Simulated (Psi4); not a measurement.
# C4H10S (isobutyl mercaptan) at B3LYP/6-31G(d) (spherical functions)

What is the energy change on altering one bond length of C4H10S (isobutyl mercaptan) at B3LYP/6-31G* (spherical functions)? 

Program for the calculation: Psi4 1.11.

### 1 Starting point

The species is C4H10S (15 atoms), meant as a singlet with charge 0. SMILES: `CC(C)CS`. The coordinates come from a PBE0-D4/def2-TZVP relaxation. This is one conformer, not always the lowest.

Bond lengths: C1–C2 1.522 Å, C2–C3 1.522 Å, C2–C4 1.524 Å, C4–S5 1.818 Å, C1–H6 1.092 Å, C1–H7 1.095 Å, C1–H8 1.092 Å, C2–H9 1.097 Å, C3–H10 1.093 Å, C3–H11 1.095 Å, C3–H12 1.092 Å, C4–H13 1.091 Å, C4–H14 1.094 Å, S5–H15 1.341 Å. Some angles: C1–C2–C3 110.9°, C1–C2–C4 112.1°, C3–C2–C4 109.4°, C2–C4–S5 110.7°, C1–C2–H9 108.5°, C3–C2–H9 108.3°, C4–C2–H9 107.6°, C2–C1–H6 112.0°, C2–C1–H7 110.5°, C2–C1–H8 110.7°.

### 2 The energy at B3LYP/6-31G(d) (spherical functions)

File job.in:

```
memory 1600 MB

molecule {
  0 1
  C     -1.056000    -0.674500     0.878000
  C      0.232300    -0.022700     0.397700
  C      1.263900    -1.075300     0.015900
  C     -0.002200     0.908500    -0.785200
  S     -1.078400     2.294700    -0.308900
  H     -1.799000     0.064600     1.183900
  H     -1.499300    -1.281100     0.081800
  H     -0.862800    -1.330600     1.729900
  H      0.643000     0.580300     1.217100
  H      2.207500    -0.619700    -0.294600
  H      0.900500    -1.693400    -0.811100
  H      1.472000    -1.739200     0.858200
  H      0.951100     1.311200    -1.132100
  H     -0.465300     0.354500    -1.606500
  H     -0.981000     2.972600    -1.462400
  symmetry c1
}

set {
  basis 6-31G*
  puream true
  e_convergence 1e-09
  d_convergence 1e-08
  scf_type pk
  dft_radial_points 99
  dft_spherical_points 590
}

result, w = energy("b3lyp", return_wfn=True)
oeprop(w, "QUADRUPOLE", "MULLIKEN_CHARGES", "LOWDIN_CHARGES", title="B3LYP")
```

Started as:

```
psi4 -n 1 job.in job.out
```

job.out:

```text
[...]
  Running in c1 symmetry.
[...]
  Nuclear repulsion =  235.629546044364105
[...]
  Multiplicity = 1
[...]
  Nalpha       = 25
  Nbeta        = 25
[...]
    Number of basis functions: 94
[...]
   @RKS iter   1:  -556.23252640676446   -1.84242e-01   9.02012e-03 DIIS/ADIIS
[...]
   @RKS iter  11:  -556.63352900993982   -9.89075e-12   9.97668e-09 DIIS
[...]
  @RKS Final Energy:  -556.63352900993982
   => Energetics <=
    Nuclear Repulsion Energy =            235.6295460443641048
    One-Electron Energy =               -1229.4817335338241264
    Two-Electron Energy =                 478.5744164806179128
    DFT Exchange-Correlation Energy =     -41.3557580010977617
    Empirical Dispersion Energy =           0.0000000000000000
    VV10 Nonlocal Energy =                  0.0000000000000000
    Total Energy =                       -556.6335290099399344
[...]
 Multipole Moments:
 ------------------------------------------------------------------------------------
     Multipole            Electronic (a.u.)      Nuclear  (a.u.)        Total (a.u.)
 ------------------------------------------------------------------------------------
 L = 1.  Multiply by 2.5417464519 to convert [e a0] to [Debye]
 Dipole X            :         -3.0834232            3.4939736            0.4105505
 Dipole Y            :          7.3065010           -7.6655272           -0.3590263
 Dipole Z            :         -0.5731397            0.1922502           -0.3808895
 Magnitude           :                                                    0.6652280
 L = 2.  Multiply by 1.3450342976 to convert [e a0^2] to [Debye ang]
 Quadrupole XX       :       -202.4498110          171.0456768          -31.4041342
 Quadrupole XY       :        140.1789644         -139.8116950            0.3672695
[...]
  Mulliken Charges: (a.u.)
   Center  Symbol    Alpha    Beta     Spin     Total
       1     C     3.22345  3.22345  0.00000 -0.44690
       2     C     3.03864  3.03864  0.00000 -0.07727
       3     C     3.22114  3.22114  0.00000 -0.44228
       4     C     3.19748  3.19748  0.00000 -0.39496
       5     S     8.04460  8.04460  0.00000 -0.08919
       6     H     0.41540  0.41540  0.00000  0.16920
       7     H     0.42997  0.42997  0.00000  0.14007
       8     H     0.42845  0.42845  0.00000  0.14309
       9     H     0.42864  0.42864  0.00000  0.14273
      10     H     0.42855  0.42855  0.00000  0.14291
      11     H     0.42922  0.42922  0.00000  0.14155
[...]
```

Wall time 23 s (1 thread of Intel Xeon 6975P-C (Granite Rapids), shared host); peak memory 0.89 GiB.

### 3 The distorted shape: energy and forces at B3LYP/6-31G(d) (spherical functions)

File calc.dat:

```
memory 1.6 GB

molecule system {
  C
  C 1 1.521594
  C 2 1.522477 1 110.89703
  C 2 1.523606 1 112.12113 3 122.61412
  S 4 1.818411 2 110.7103 1 63.22245
  H 1 1.091738 2 112.00355 3 178.36156
  H 1 1.09472 6 107.65769 2 -121.70345
  H 1 1.092487 6 107.96502 7 -116.1536
  H 2 1.2617 1 108.45937 6 59.58607
  H 3 1.092869 2 111.59598 9 -58.93485
  H 3 1.094548 10 107.90341 2 121.94072
  H 3 1.092492 10 107.93406 11 116.02732
  H 4 1.091461 2 109.74459 9 63.94022
  H 4 1.093577 13 108.54688 2 -119.99476
  H 5 1.341491 4 96.7205 13 53.45594
  symmetry c1
  no_reorient
  no_com
}

set basis 6-31G*
set puream true
set e_convergence 1e-09
set d_convergence 1e-08
set scf_type pk
set dft_radial_points 99
set dft_spherical_points 590

energy_value = gradient("b3lyp")
```

Started as:

```
psi4 -i calc.dat -o calc.out -n 1
```

calc.out:

```text
[...]
  Running in c1 symmetry.
[...]
  Nuclear repulsion =  234.894035354318277
[...]
  Multiplicity = 1
[...]
  Nalpha       = 25
  Nbeta        = 25
[...]
    Number of basis functions: 94
[...]
   @RKS iter   1:  -556.21571408380373   -2.28947e-01   9.07229e-03 ADIIS/DIIS
[...]
   @RKS iter  11:  -556.62237138414423   -1.23919e-11   9.83140e-09 DIIS
[...]
  @RKS Final Energy:  -556.62237138414423
   => Energetics <=
    Nuclear Repulsion Energy =            234.8940353543182766
    One-Electron Energy =               -1228.0189206627733256
    Two-Electron Energy =                 477.8158234288598578
    DFT Exchange-Correlation Energy =     -41.3133095045490322
    Empirical Dispersion Energy =           0.0000000000000000
    VV10 Nonlocal Energy =                  0.0000000000000000
    Total Energy =                       -556.6223713841442304
[...]
 Multipole Moments:
 ------------------------------------------------------------------------------------
     Multipole            Electronic (a.u.)      Nuclear  (a.u.)        Total (a.u.)
 ------------------------------------------------------------------------------------
 L = 1.  Multiply by 2.5417464519 to convert [e a0] to [Debye]
 Dipole X            :          1.7665576           -1.4992569            0.2673007
 Dipole Y            :          7.6666081           -8.2402785           -0.5736705
 Dipole Z            :          0.6344781           -0.3427031            0.2917750
 Magnitude           :                                                    0.6969075
[...]
  -Total Gradient:
     Atom            X                  Y                   Z
    ------   -----------------  -----------------  -----------------
       1        0.003460101530    -0.001584780100     0.003515571430
       2        0.049373318993    -0.026026444534    -0.018810850109
       3        0.003209465232     0.002463568022    -0.002575346926
       4        0.000142562430     0.002454759745    -0.004686815573
       5        0.002361301221    -0.010924194735     0.004246799389
       6        0.000220871904    -0.001367573970     0.001330640467
       7       -0.002127931690     0.001186451995     0.000701568382
       8        0.001617416077     0.001133389312     0.001240265083
       9       -0.052073719119     0.028578122443     0.019734382492
      10        0.000060824700     0.000542276761    -0.002216638592
      11       -0.002117125556     0.001163804536     0.000791813750
      12        0.001631582512     0.001577420813     0.000526264578
[...]
```

Run time: 30 s. Hardware: 1 thread of Intel Xeon 6975P-C (Granite Rapids), shared host; peak memory 0.89 GiB.

### 4 Results

Level: B3LYP/6-31G* (spherical functions).

```
                                                         quantity          value
                                        first shape: total energy  -556.63353 Eh
                                       first shape: dipole moment         1.69 D
                                         first shape: HOMO energy       -6.29 eV
                                         first shape: LUMO energy        0.87 eV
                                       first shape: HOMO–LUMO gap        7.17 eV
                                    distorted shape: total energy  -556.62237 Eh
                                   distorted shape: dipole moment         1.77 D
                                     distorted shape: HOMO energy       -6.30 eV
                                     distorted shape: LUMO energy        0.85 eV
                                   distorted shape: HOMO–LUMO gap        7.14 eV
                        distorted shape: largest force on an atom     3.219 eV/Å
energy change with the C2–H9 bond stretched from 1.097 to 1.262 Å       0.304 eV
```

**Reading.** With the C2–H9 bond stretched from 1.097 to 1.262 Å the energy rises by 0.30 eV (29.3 kJ/mol). The first shape isn't relaxed at this level, so the change isn't measured from a minimum. Mulliken charges (first shape) run from -0.45 on C1 to +0.17 on H6; they depend strongly on the basis.
